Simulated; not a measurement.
Zinc-blende CuCl, treated with r²SCAN (plane waves, PAW).

Run with plane-wave cutoff 600 eV, 12×12×12 k mesh, no spin polarisation, scalar-relativistic PAW data made under PBE.

Computed at the level's own relaxed cell.

```
CuCl
1.0
    0.00000     2.67861     2.67861
    2.67861     0.00000     2.67861
    2.67861     2.67861     0.00000
Cu Cl
1 1
Cartesian
  0.00000   0.00000   0.00000
  4.01792   4.01792   4.01792
```

Q: Give the elastic tensor (Voigt notation, GPa, ions relaxed, in the Cartesian axes of the cell as printed).

A: 
```
   64.0    53.3    53.3     0.0     0.0     0.0
   53.3    64.0    53.3     0.0     0.0     0.0
   53.3    53.3    64.0     0.0     0.0     0.0
    0.0     0.0     0.0    13.3     0.0     0.0
    0.0     0.0     0.0     0.0    13.3     0.0
    0.0     0.0     0.0     0.0     0.0    13.3
```

Computed values are for the static lattice.
